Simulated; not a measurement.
Geometry (Å), basis STO-3G:
```xyz
5

O     -0.09789    -0.14223     0.59919
C      0.11021     0.04654    -0.61311
H      0.09107     1.04600    -1.05194
H      0.31174    -0.84557    -1.20538
H     -0.28093     0.65817     1.14248
```

Output of a run of the program:

```
Functional definition: HF
integrals: 0.00 GiB planned
178 factors; integrals over basis functions are off by at most 4.5e-5 eV
mean field: 0.04 GiB planned
mean field evaluation 1: about -3064.6705 eV, gradient 2.6e1 eV
mean field evaluation 2: about -3064.7241 eV, gradient 2.6e1 eV
mean field evaluation 4: about -3066.8408 eV, gradient 1.1e0 eV
mean field evaluation 8: about -3066.8449 eV, gradient 3.7e-5 eV
mean field evaluation 16: about -3066.8447 eV, gradient 1.9e-1 eV
mean field -3066.84489866 eV, -112.7044712438 hartree, gradient 8.1e-7 eV, S^2 0.000000; 0 other end points of the search recorded, 0 dependent functions left out
2 core orbitals not correlated
reference -3066.84489866 eV, -112.7044712438 hartree; 6, 6 occupied and 5, 5 virtual orbitals, 178 factors
second order -3.01289712 eV of doubles, -0.00000000 eV of singles
coupled cluster: 0.04 GiB planned
cycle   1  -3.36268582 eV  change   -3.5e-1 eV  update   8.7e-2
cycle   2  -3.63504319 eV  change   -2.7e-1 eV  update   3.2e-2
cycle   3  -3.72697427 eV  change   -9.2e-2 eV  update   1.6e-2
cycle   4  -3.72821478 eV  change   -1.2e-3 eV  update   3.9e-3
cycle   5  -3.72724204 eV  change    9.7e-4 eV  update   7.8e-4
cycle   6  -3.72712315 eV  change    1.2e-4 eV  update   2.2e-4
cycle   7  -3.72701554 eV  change    1.1e-4 eV  update   6.0e-5
cycle   8  -3.72705079 eV  change   -3.5e-5 eV  update   1.6e-5
cycle   9  -3.72705680 eV  change   -6.0e-6 eV  update   3.8e-6
coupled cluster: 0.04 GiB planned
perturbative correction -0.10340900 eV, -0.0038002107 hartree
Total energy: -3070.67536447 eV, -112.8452382657 hartree
```

Q: Write an input that produces this run.

A: This is not unique; one that fits is 
Input:
```yaml
crystal:
  periodic: [false, false, false]
  atoms:
    - {symbol: O, position_ang: [-0.09788910, -0.14223064, 0.59918690]}
    - {symbol: C, position_ang: [0.11020707, 0.04653981, -0.61310884]}
    - {symbol: H, position_ang: [0.09106748, 1.04600479, -1.05194397]}
    - {symbol: H, position_ang: [0.31173752, -0.84557014, -1.20537534]}
    - {symbol: H, position_ang: [-0.28093466, 0.65817156, 1.14247713]}
basis:
  gaussian:
    orbitals: STO-3G
total_charge: 1
magnetization: {spin_polarized: false}
correlation: {method: ccsd_t, electrons: outside_noble_gas}
```
